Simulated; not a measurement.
**Relaxing RbAg**

Level of theory: DFT PBE, scalar-relativistic, plane waves, PAW.

The start puts RbAg on the sites of a reported ScGa cell (Cmcm, No. 63), with Rb in place of Sc, Ag in place of Ga, at a guessed volume.

The final relaxation ran on this input, with the default PAW datasets:

```yaml
crystal:
  lattice:
    - [2.5833280391, -6.4051417856, 0.0]
    - [2.5833280391, 6.4051417856, 0.0]
    - [0.0, 0.0, 5.0505601732]
  atoms:
    - { symbol: Rb, position: [0.8555202786, 0.1444797214, 0.25] }
    - { symbol: Rb, position: [0.1444797214, 0.8555202786, 0.75] }
    - { symbol: Ag, position: [0.550732008, 0.449267992, 0.25] }
    - { symbol: Ag, position: [0.449267992, 0.550732008, 0.75] }
basis:
  ecutwfc: 420
kpoints:
  mp_grid: { grid: [10, 10, 10] }
hamiltonian:
  xc: pbe
scf:
  occupations: { method: gaussian, width: 0.1 }
output:
  forces: true
  stress: true
  eigenvalues: true
relax:
  adjacent_minimum: "off"
  f_tol: 0.01
  max_steps: 80
  cell: { stress_tol: 0.05 }
```

Launched as:

```bash
dft run input.yaml --threads 1 --pin off --max-ram 2560MiB --backend cpu --events-out ev --progress --plain --runs-dir out
```

The run took 7.7 min on 1 thread of Arm Neoverse N1 (shared host), peak memory 0.95 GiB.

The program printed at the end:

```
SCF converged after 5 iterations
Free energy (F): -21715.656139 eV
Harris-Foulkes:  -21715.656139 eV  (|F-HF|=7.28e-12)
Internal energy: -21715.650903 eV  (E = F + TS)
E sigma→0 (E₀):  -21715.653521 eV
Entropy (-TS):   -0.005236 eV (-1.309 meV/atom)
Fermi energy:    5.660868 eV
--- Per-component energies (eV) ---
  E_band       = -1053.254726
  E_kinetic    = 1440.981633
  E_local      = -9569.118968  (includes V_loc(G=0)·N_el)
  E_nonlocal   = 506.631748
  E_hartree    = 4105.040921
  E_xc         = -629.133231
  E_vxc        = -740.900920  (∫ρ·V_xc dr)
  E_paw        = -13041.744772  (= ΣΔE_a)
  E_vpaw       = -900.930981  (= ΣTr[D̂ρ^β])
  E_aug_tail   = 0.000619  (compensation charges beyond the density's cutoff)
  E_ewald      = -4528.308853
  E_smearing   = -0.005236  (= −TS)
  E_closure    = 0.000000  (closes the sum)
  Σ components = -21715.656139   (vs F -21715.656139, Δ=0.00e0)
--- Forces (eV/Å), atoms counted from 1 ---
  atom   1  Rb     0.00000000    -0.00160771     0.00000000
  atom   2  Rb     0.00000000     0.00160771     0.00000000
  atom   3  Ag     0.00000000    -0.00117441     0.00000000
  atom   4  Ag     0.00000000     0.00117441     0.00000000
  max |Σ_I F_I| component: 2.17e-19 eV/Å
--- Stress (GPa, compression-positive) ---
        0.006720       0.000000       0.000000
        0.000000      -0.012502       0.000000
        0.000000       0.000000       0.001498
  P = ⅓ Tr σ = -0.0014 GPa (-0.014 kbar)
--- Relaxed structure (4 steps of the walk, 4 accepted, 1 SCFs on fresh bases) ---
  F+E_penalty+E_count = -21715.65613912 eV   max|allowed force component| = 1.608e-3 eV/Å   (the final SCF, on the basis selected at the relaxed cell)
  cell:  # Å, volume = 167.4508 Å³
    - [2.589923, -6.374197, 0.0]
    - [2.589923, 6.374197, 0.0]
    - [0.0, 0.0, 5.071601]
  atoms:
    - { symbol: Rb, position: [0.854867, 0.145133, 0.25] }
    - { symbol: Rb, position: [0.145133, 0.854867, 0.75] }
    - { symbol: Ag, position: [0.549119, 0.450881, 0.25] }
    - { symbol: Ag, position: [0.450881, 0.549119, 0.75] }
```

Total energies depend on the potentials used, so only differences within one code and one set of settings carry meaning.

The result has space group Cmcm (No. 63). Rb has 2 Ag at 3.58 Å and 5 Ag at 3.83–3.90 Å; Ag has 2 Ag at 2.83 Å.

Against the elements it lies at 0.04 eV/atom. Energies over the elements count from the elements' standard structures at the same level, with no empirical corrections.

The k mesh leaves about 4 meV/atom of noise in metals.

Symmetry constrained the relaxation, so the result can be a saddle point.